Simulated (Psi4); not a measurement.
# BH3O (SMILES [H]B([H])O): a chain of runs

Wanted: a structure relaxation (B3LYP-D4/pcseg-1), then the harmonic vibrations, then a single-point energy (FNO-CCSD(T)/cc-pVTZ) of BH3O. 

The calculation is run with Psi4 1.11.

## (1) Starting point

BH3O: 5 atoms, total charge 0, spin state singlet. As SMILES, `[H]B([H])O`. The shape comes from GFN2-xTB, which is rough for such elements, and wasn't checked as a minimum. The run starts from this shape.

Bond lengths: B1–O4 1.325 Å, B1–H2 1.172 Å, B1–H3 1.182 Å, O4–H5 0.958 Å. Angles: B1–O4–H5 117.9°, H2–B1–O4 115.8°, H3–B1–O4 122.8°, H2–B1–H3 121.4°.

## (2) A geometry optimisation at B3LYP-D4/pcseg-1 (density fitting) (run 1)

run.py

```python
import psi4

psi4.set_memory('1600 MB')
psi4.set_num_threads(1)
psi4.core.set_output_file('psi4.out', False)

geom = psi4.geometry("""
0 1
B
H 1 1.171681
H 1 1.181775 2 121.43273
O 1 1.325368 2 115.78988 3 179.79379
H 4 0.958372 1 117.87764 2 -179.78919
symmetry c1
""")

psi4.set_options({
    'reference': 'rks',
    'geom_maxiter': 60,
})

result, w = psi4.optimize("b3lyp-d4/pcseg-1", return_wfn=True)
print(f'b3lyp-d4/pcseg-1 energy: {result:.10f} Eh')
geom.save_xyz_file('final.xyz', False)
```

The run is started by

```
$ python run.py
```

psi4.out:

```text
gradient() will perform analytic gradient computation.

   => Loading Basis Set <=

    Name: PCSEG-1
    Role: ORBITAL
    Keyword: BASIS

   => B3LYP-D4(BJ,EEQ)ATM: Empirical Dispersion <=

        a1 =       0.408680
        a2 =       4.538071
       alp =      16.000000
        s6 =       1.000000
        s8 =       2.029294
        s9 =       1.000000
        ga =       3.000000
        gc =       2.000000
        wf =       6.000000

         ---------------------------------------------------------
                                   SCF
                              RKS Reference
                        1 Threads,   1525 MiB Core
         ---------------------------------------------------------

  ==> Geometry <==

    Molecular point group: c1
    Full point group: C1

    Geometry (in Angstrom), charge = 0, multiplicity = 1:

[... 188 lines left out ...]
  @DF-RKS Final Energy:  -101.89578856059342
[... 238 lines left out ...]
    Weights Tolerance      =       1.00E-15
[... 75 lines left out ...]
    Two-Electron Energy =                  77.0911305612448672
[... 213 lines left out ...]
   @DF-RKS iter   1:  -101.89736233836499   -8.60156e-03   2.27846e-04 DIIS/ADIIS
[... 29 lines left out ...]
    VV10 Nonlocal Energy =                  0.0000000000000000
[... 213 lines left out ...]
   @DF-RKS iter   4:  -101.89746629793051   -1.63459e-06   1.39197e-05 DIIS
[... 43 lines left out ...]
 Dipole Y            :         -0.9963122            1.0865528            0.0902406
[... 199 lines left out ...]
   @DF-RKS iter   7:  -101.89752924952471   -9.56391e-12   9.43010e-09 DIIS
[... 150 lines left out ...]
	Measures of convergence in internal coordinates in au.
[... 3 lines left out ...]
	----------------------------------------------------------------------------------------------
	   Step    Total Energy     Delta E     Max Force     RMS Force      Max Disp      RMS Disp
	----------------------------------------------------------------------------------------------
	  Convergence Criteria     1.00e-06 *    3.00e-04 *             o    1.20e-03 *             o
	----------------------------------------------------------------------------------------------
	     5    -101.89752925   -6.27e-05      1.64e-04 *    8.03e-05 o    1.14e-03 *    4.68e-04 o  ~
	----------------------------------------------------------------------------------------------

Next Geometry in Ang
	Fragment 1 (Ang)

	    B  -0.0000791495   0.6502725625   0.3564424968
	    H  -0.0002166249   0.6496182139   1.5554249381
	    H  -0.0002055215   1.6655290729  -0.2921973369
	    O   0.0001198230  -0.5612686097  -0.2482119654
	    H   0.0001787172  -0.5053988582  -1.2151863408

    Final optimized geometry and variables:
    Molecular point group: c1
    Full point group: C1

    Geometry (in Angstrom), charge = 0, multiplicity = 1:

    B
    H             1    1.199053
    H             1    1.204855      2  122.540014
    O             1    1.353882      2  116.520332      3  179.985501
    H             4    0.968607      1  113.206909      2 -179.995063

[set-up sections that repeat, and orbital energies of the middle runs, are left out above]
```

Standard output:

```text
Some dependencies such as QCElemental have not yet finished migration to pydantic v2. If issues are encountered please downgrade pydantic or upgrade QCElemental as appropriate
	Previous geometry is closer to target in internal coordinates, so using that one.

	Best geometry has RMS(Delta(q)) = 2.25e-05

	Energy ratio indicates iffy step.
	Intrafrag trust radius decreased to   0.25.
	Previous geometry is closer to target in internal coordinates, so using that one.

	Best geometry has RMS(Delta(q)) = 6.88e-04

	Energy ratio indicates iffy step.
	Intrafrag trust radius decreased to 0.0625.
	Previous geometry is closer to target in internal coordinates, so using that one.

	Best geometry has RMS(Delta(q)) = 9.49e-09

Optimizer: Optimization complete!
b3lyp-d4/pcseg-1 energy: -101.8975292495 Eh
```

Wall time 14 s (1 thread of Intel Xeon Platinum 8488C (Sapphire Rapids), shared host); peak memory 0.37 GiB.

Steps, from the record of the run:

| step | energy from the first frame kept (eV) | largest force (eV/Å) |
| --- | --- | --- |
| 0 | 0.0000 | 1.3378 |
| 1 | -0.0440 | 0.3581 |
| 2 | -0.0445 | 0.2749 |
| 3 | -0.0457 | 0.1737 |
| 4 | -0.0474 | 0.0178 |

After the run. Bond lengths: B1–O4 1.354 Å, B1–H2 1.199 Å, B1–H3 1.205 Å, O4–H5 0.969 Å. Angles: B1–O4–H5 113.2°, H2–B1–O4 116.5°, H3–B1–O4 120.9°, H2–B1–H3 122.5°.

## (3) Vibrational wavenumbers at B3LYP-D4/pcseg-1 (density fitting) (run 2)

bh3o.xyz

```xyz
5
BH3O
B      0.285389     0.310198    -0.115606
H      1.444428     0.399803    -0.409423
H     -0.450004     1.263963    -0.080916
O     -0.169102    -0.930325     0.180265
H     -1.109839    -0.947358     0.410316
```

job.py

```python
import psi4

psi4.set_memory(1600000000)
psi4.set_num_threads(1)
psi4.set_output_file('bh3o.out', False)

with open('bh3o.xyz') as f:
    atoms = ''.join(f.readlines()[2:])
molecule = psi4.geometry('0 1\n' + atoms + 'symmetry c1')

psi4.set_options({
    'basis': 'pcseg-1',
    'reference': 'rks',
    't': 400.0,
    'rotational_symmetry_number': 1,
})

E = psi4.frequency('B3LYP-D4')
print(f'total energy {E:.8f} hartree = {E * 27.211386:.5f} eV')
for k in ('ZPVE', 'ENTHALPY', 'GIBBS FREE ENERGY'):
    print(f'{k}: {psi4.variable(k):.8f} Eh')
```

The run is started by

```
$ python job.py
```

bh3o.out, shortened:

```text
[...]
   @DF-RKS iter   5:  -101.89752638098548   -2.11672e-04   5.48431e-05 DIIS
[...]
   @DF-RKS iter   7:  -101.89752887344038   -2.61933e-08   3.57972e-07 DIIS
[...]
  Total G, Gibbs energy at  400.00 [K]                                                 -101.89352137 [Eh]
[...]
```

The script printed:

```text
total energy -101.89752925 hartree = -2772.77300 eV
ZPVE: 0.03540703 Eh
ENTHALPY: -101.85634868 Eh
GIBBS FREE ENERGY: -101.89352137 Eh
```

It took 59 s on 1 thread of Intel Xeon Platinum 8488C (Sapphire Rapids), shared host; peak memory 0.36 GiB.

## (4) The energy at FNO-CCSD(T)/cc-pVTZ (run 3)

input.in

```
memory 1.6 GB

molecule {
  0 1
  B
  H 1 1.199053
  H 1 1.204854 2 122.54003
  O 1 1.353883 2 116.52028 3 179.98556
  H 4 0.968607 1 113.20684 2 -179.99511
  symmetry c1
}

set {
  basis cc-pVTZ
  scf_type pk
  freeze_core true
}

e_tot, wfn = energy('fno-ccsd(t)', return_wfn=True)
print_variables()
```

The run is started by

```
$ psi4 input.in input.out -n 1
```

input.out:

```text
Psi4 1.11 release

   => Loading Basis Set <=

    Name: CC-PVTZ
    Role: ORBITAL
    Keyword: BASIS

         ---------------------------------------------------------
                                   SCF
                              RHF Reference
                        1 Threads,   1525 MiB Core
         ---------------------------------------------------------

  ==> Geometry <==

    Molecular point group: c1
    Full point group: C1

    Geometry (in Angstrom), charge = 0, multiplicity = 1:

[... 90 lines left out ...]
   @RHF iter   3:  -101.36750220660468   -2.16796e-02   2.60139e-04 ADIIS/DIIS
[... 6 lines left out ...]
   @RHF iter  10:  -101.36804066655988   -3.79572e-11   8.55201e-09 DIIS
[... 35 lines left out ...]
    Total Energy =                       -101.3680406665598781
[... 64 lines left out ...]
        SS MP2 correlation energy:            -0.078809424176
[... 113 lines left out ...]
        OS MP2 correlation energy:            -0.273395373916
[... 7 lines left out ...]
      * MP2.5 total energy:                 -101.726203976003
[... 8 lines left out ...]
        MP4(SDQ) correlation energy:          -0.369080719519
[... 64 lines left out ...]
  "CCSD TOTAL ENERGY"                      =>    -101.736890659470
[... 36 lines left out ...]
  "SCF TOTAL ENERGY"                       =>    -101.368040666560
[... 2 lines left out ...]
  Array Variable Map:
  ----------------------------------------------------------------------------
  "CURRENT DIPOLE"                         =>      -0.000074380708 ... -0.595997458925 1 by 3
  "SCF DIPOLE"                             =>      -0.000074380708 ... -0.595997458925 1 by 3
  "SCF TOTAL ENERGIES"                     =>    -100.471682161171 ... -101.368040666560 1 by 11

    Psi4 run time: 0:00:22.50
```

Run time: 24 s. Hardware: 1 thread of Intel Xeon Platinum 8488C (Sapphire Rapids), shared host; peak memory 1 GiB.

## (5) Outcome

```
                                                                       quantity             value
                               run 1, B3LYP-D4/pcseg-1: total energy at the end     -101.89753 Eh
                                         run 1, B3LYP-D4/pcseg-1: dipole moment            1.69 D
                                           run 1, B3LYP-D4/pcseg-1: HOMO energy          -8.65 eV
                                           run 1, B3LYP-D4/pcseg-1: LUMO energy          -0.57 eV
                                         run 1, B3LYP-D4/pcseg-1: HOMO–LUMO gap           8.08 eV
                                     run 1, B3LYP-D4/pcseg-1: dispersion energy      -5.07 kJ/mol
                            run 2, B3LYP-D4/pcseg-1: lowest harmonic wavenumber          787 cm⁻¹
                           run 2, B3LYP-D4/pcseg-1: highest harmonic wavenumber         3799 cm⁻¹
                                     run 2, B3LYP-D4/pcseg-1: zero-point energy       93.0 kJ/mol
run 2, B3LYP-D4/pcseg-1: ideal-gas entropy at 400 K (symmetry number 1 as used)  58.3 cal/(mol K)
                                       run 3, FNO-CCSD(T)/cc-pVTZ: total energy     -101.74902 Eh
                run 3, FNO-CCSD(T)/cc-pVTZ: HOMO energy (Hartree–Fock orbitals)         -12.61 eV
                run 3, FNO-CCSD(T)/cc-pVTZ: LUMO energy (Hartree–Fock orbitals)           3.03 eV
              run 3, FNO-CCSD(T)/cc-pVTZ: HOMO–LUMO gap (Hartree–Fock orbitals)          15.63 eV
        run 3, FNO-CCSD(T)/cc-pVTZ: correlation energy (2 core orbitals frozen)        -381.0 mEh
                                     run 3, FNO-CCSD(T)/cc-pVTZ: (T) correction        -12.13 mEh
                                      run 3, FNO-CCSD(T)/cc-pVTZ: T1 diagnostic             0.014
```

What this shows: The optimisation (run 1, B3LYP-D4/pcseg-1) took 5 steps and changed the energy by -0.047 eV. All 9 modes are real, so the shape is a minimum at this level. The triples (run 3, FNO-CCSD(T)/cc-pVTZ) make up 3.2 % of the correlation energy.
